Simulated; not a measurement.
**H6NSi2 (charge -1): rigid scan of one bond angle, by script**

Aim: a rigid scan of one bond angle, for H6NSi2 (charge -1), run from a script. SMILES: [SiH3][N-][SiH3].

Computed with the Python package of the program. The levels of theory stand in the script.

## Step 1: The system

Bond lengths: Si1–N2 1.746 Å, N2–Si3 1.746 Å, Si1–H4 1.485 Å, Si1–H5 1.486 Å, Si1–H6 1.486 Å, Si3–H7 1.486 Å, Si3–H8 1.485 Å, Si3–H9 1.486 Å. Angles: Si1–N2–Si3 110.5°, N2–Si1–H4 108.5°, N2–Si1–H5 111.3°, N2–Si1–H6 111.3°, H4–Si1–H5 107.6°, H4–Si1–H6 107.6°, H5–Si1–H6 110.4°, N2–Si3–H7 111.3°, N2–Si3–H8 108.5°, N2–Si3–H9 111.3°, H7–Si3–H8 107.6°, H7–Si3–H9 110.4°, H8–Si3–H9 107.6°.

No structure file is read: the coordinates are typed or built in the script.

## Step 2: The code

File run_bend.py:

```python
# -*- coding: utf-8 -*-
'''Energy of H6NSi2(-) against one bond angle.'''

import dft
from ase import Atoms

BASIS_SET = 'def2-SVP'
NET_CHARGE = -1
FUNCTIONAL = 'pbe0'
FMAX = 0.02
LEVEL = 'mp2'


def main():
    atoms = Atoms(['Si', 'N', 'Si', 'H', 'H', 'H', 'H', 'H', 'H'], positions=[
        (1.4079, -0.279, 0.0513),
        (0.0125, -0.3762, -0.9933),
        (-1.4063, 0.2312, -0.1774),
        (2.5848, -0.8056, -0.6859),
        (1.7055, 1.1281, 0.426),
        (1.2308, -1.1127, 1.2688),
        (-1.7239, -0.5771, 1.0286),
        (-2.5622, 0.1276, -1.1042),
        (-1.2491, 1.6637, 0.1859),
    ])

    # relax first, so that the scan starts from a minimum
    first = dft.Crystal.molecule_from_ase(atoms).calculation()
    first = first.basis(gaussian=BASIS_SET)
    first = first.charge(NET_CHARGE)
    first = first.functional(FUNCTIONAL)
    first = first.relax(force_tolerance=FMAX, max_steps=80)
    atoms.positions = first.run(threads=1, backend='cpu').report['positions_ang']

    rows = []
    for angle in [90, 100, 110, 120, 135, 150, 165, 179]:
        bent = atoms.copy()
        bent.set_angle(0, 1, 2, angle, indices=[2, 6, 7, 8])
        job = dft.Crystal.molecule_from_ase(bent).calculation()
        job = job.basis(gaussian=BASIS_SET)
        job = job.correlation(LEVEL)
        job = job.charge(NET_CHARGE)
        rows.append((angle, job.run(threads=1, backend='cpu').report['free_energy_ev']))
    floor = min(e for _, e in rows)
    for angle, e in rows:
        print(f'angle Si0-N1-Si2 = {angle:3d} deg   {1000 * (e - floor):9.1f} meV')


if __name__ == '__main__':
    main()
```

## Step 3: The calls as engine input

The engine receives this input (first run):

```yaml
crystal:
  periodic: [false, false, false]
  atoms:
    - { symbol: Si, position_ang: [1.4079, -0.279, 0.0513] }
    - { symbol: "N", position_ang: [0.0125, -0.3762, -0.9933] }
    - { symbol: Si, position_ang: [-1.4063, 0.2312, -0.1774] }
    - { symbol: H, position_ang: [2.5848, -0.8056, -0.6859] }
    - { symbol: H, position_ang: [1.7055, 1.1281, 0.426] }
    - { symbol: H, position_ang: [1.2308, -1.1127, 1.2688] }
    - { symbol: H, position_ang: [-1.7239, -0.5771, 1.0286] }
    - { symbol: H, position_ang: [-2.5622, 0.1276, -1.1042] }
    - { symbol: H, position_ang: [-1.2491, 1.6637, 0.1859] }
basis:
  gaussian:
    orbitals: def2-SVP
hamiltonian:
  xc: pbe0
total_charge: -1.0
relax:
  f_tol: 0.02
  max_steps: 80
```

## Step 4: Launch

The run is started by

```
$ python run_bend.py
```

Standard output:

```text
angle Si0-N1-Si2 =  90 deg      1151.7 meV
angle Si0-N1-Si2 = 100 deg       499.3 meV
angle Si0-N1-Si2 = 110 deg       204.0 meV
angle Si0-N1-Si2 = 120 deg        70.0 meV
angle Si0-N1-Si2 = 135 deg         1.3 meV
angle Si0-N1-Si2 = 150 deg         0.0 meV
angle Si0-N1-Si2 = 165 deg        20.6 meV
angle Si0-N1-Si2 = 179 deg        38.3 meV
```

Wall time 36 s (1 thread of Arm Neoverse V1, shared host); peak memory 0.22 GiB.

## Step 5: How the relaxation of run 0 went

Relaxation path:

| step | energy from step 1 (eV) | largest force component (eV/Å) |
| --- | --- | --- |
| 1 | 0.0000 | 2.7408 |
| 2 | -0.4167 | 1.4210 |
| 3 | -0.5488 | 0.6752 |
| 4 | -0.5806 | 0.2980 |
| 5 | -0.6014 | 0.0473 |
| 6 | -0.6023 | 0.0216 |
| 7 | -0.6025 | 0.0145 |
| 8 | -0.6025 | 0.0700 |
| 9 | -0.6026 | 0.0135 |
| 10 | -0.6025 | 0.0337 |
| 11 | -0.6026 | 0.0077 |

Step 1 is the start. Steps 8, 10 were tried and not accepted.

Before: Bond lengths: Si1–N2 1.746 Å, N2–Si3 1.746 Å, Si1–H4 1.485 Å, Si1–H5 1.486 Å, Si1–H6 1.486 Å, Si3–H7 1.486 Å, Si3–H8 1.485 Å, Si3–H9 1.486 Å. Angles: Si1–N2–Si3 110.5°, N2–Si1–H4 108.5°, N2–Si1–H5 111.3°, N2–Si1–H6 111.3°, H4–Si1–H5 107.6°, H4–Si1–H6 107.6°, H5–Si1–H6 110.4°, N2–Si3–H7 111.3°, N2–Si3–H8 108.5°, N2–Si3–H9 111.3°, H7–Si3–H8 107.6°, H7–Si3–H9 110.4°, H8–Si3–H9 107.6°.

After: Bond lengths: Si1–N2 1.649 Å, N2–Si3 1.649 Å, Si1–H4 1.524 Å, Si1–H5 1.531 Å, Si1–H6 1.531 Å, Si3–H7 1.531 Å, Si3–H8 1.524 Å, Si3–H9 1.531 Å. Angles: Si1–N2–Si3 149.2°, N2–Si1–H4 114.0°, N2–Si1–H5 117.8°, N2–Si1–H6 117.8°, H4–Si1–H5 101.7°, H4–Si1–H6 101.7°, H5–Si1–H6 101.4°, N2–Si3–H7 117.7°, N2–Si3–H8 114.0°, N2–Si3–H9 117.7°, H7–Si3–H8 101.7°, H7–Si3–H9 101.3°, H8–Si3–H9 101.7°.

Run 0 is this relaxation; the runs after it count from 1.

## Step 6: The engine's runs

The 8 runs, in the order started:

```csv
run,energy from run 6 (eV),iterations in all,CPU time (s)
1,1.1517,11,0.77
2,0.4993,11,0.77
3,0.2040,11,0.74
4,0.0700,11,0.74
5,0.0013,11,0.72
6,0.0000,11,0.7
7,0.0206,11,0.71
8,0.0383,11,0.69
```

## Step 7: Summary of results

```
                     quantity                    value
                runs compared                        8
angle Si0-N1-Si2 (as printed)  179 deg        38.3 meV
```

All 8 runs converged. Run 0: After 8 moves the largest shift is 0.597 Å. Notes:
- The scan is rigid, and the energies are electronic, in a modest basis. The zero is the lowest point of the grid, which needn't be the minimum.
- Anions want diffuse functions, which this basis lacks.
- The start is relaxed with a density functional and scanned with the wavefunction method, so it isn't exactly that method's minimum.
